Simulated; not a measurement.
# Zinc-blende AlN (metastable phase): elastic constant C11 by level of theory

No measured value is used here.

| level (code) | value (GPa) | cell (Å³/atom) |
|---|---|---|
| LDA | ? | 10.24 |
| BLYP | 283 | 10.83 |
| PBE | 281 | 10.67 |
| PBEsol | 286 | 10.49 |
| RPBE | ? | 10.87 |
| PBE-D3(BJ) | 288 | 10.45 |
| r²SCAN | 308 | 10.43 |
| r²SCAN+rVV10 | 309 | 10.39 |
| HSE06 | 307 | 10.40 |
| PBE0 | 308 | 10.39 |

Task: What belongs in the gaps?

Result: 
- LDA, value (GPa): 300
- RPBE, value (GPa): 273

PBE-D3(BJ): the dispersion coefficients are held fixed in the derivatives. Each level is taken at its own relaxed cell. Cutoffs and k meshes differ between the levels. The program's density-functional and Hartree–Fock values are scalar-relativistic unless marked +SOC, with PAW data made under PBE.
